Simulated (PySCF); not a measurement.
Geometry:
```tsv
atom	x (Å)	y (Å)	z (Å)
C1	2.440	-0.436	-0.231
C2	1.466	-0.083	0.877
S3	0.341	1.281	0.404
C4	-0.881	0.340	-0.517
C5	-1.941	-0.397	0.241
C6	-2.290	0.839	-0.528
H7	3.053	0.426	-0.482
H8	3.092	-1.247	0.091
H9	1.911	-0.756	-1.126
H10	1.994	0.274	1.760
H11	0.839	-0.931	1.150
H12	-0.480	-0.095	-1.423
H13	-2.266	-1.356	-0.135
H14	-1.926	-0.329	1.319
H15	-2.505	1.736	0.031
H16	-2.854	0.744	-1.444
```

Geometry: GFN2-xTB; GIAO absolute shieldings from PySCF 2.14.0 with density-fitted response routines, gas phase, non-relativistic, averaged over equivalent atoms.

At BHandHLYP/3-21G (78 basis functions):
```json
{"atoms": "C2", "σ (ppm)": "180.9"}
{"atoms": "C1", "σ (ppm)": "191.7"}
{"atoms": "C4", "σ (ppm)": "192.7"}
{"atoms": "C5/C6", "σ (ppm)": "198.5"}
{"atoms": "S3", "σ (ppm)": "577.1"}
{"atoms": "H10/H11", "σ (ppm)": "31.10"}
{"atoms": "H12", "σ (ppm)": "31.58"}
{"atoms": "H7/H8/H9", "σ (ppm)": "32.00"}
{"atoms": "H13/H16", "σ (ppm)": "32.37"}
{"atoms": "H14/H15", "σ (ppm)": "32.71"}
```

Q: Estimate the result of repeating the calculation with PBE0/pcSseg-1.

A: 
| atoms | σ at PBE0/pcSseg-1 | change |
| --- | --- | --- |
| C2 | 151.7 | -29.2 |
| C1 | 168.3 | -23.4 |
| C4 | 166.8 | -25.9 |
| C5/C6 | 177.1 | -21.4 |
| S3 | 439.0 | -138.1 |
| H10/H11 | 29.21 | -1.89 |
| H12 | 29.55 | -2.03 |
| H7/H8/H9 | 30.36 | -1.64 |
| H13/H16 | 30.89 | -1.48 |
| H14/H15 | 31.22 | -1.49 |

The largest change is at S3 (sulfide sulfur). Cost: 159 basis functions, 15 s wall time on 1 thread of an Arm Neoverse V2, shared host. The order of the carbon signals changes between the two levels.
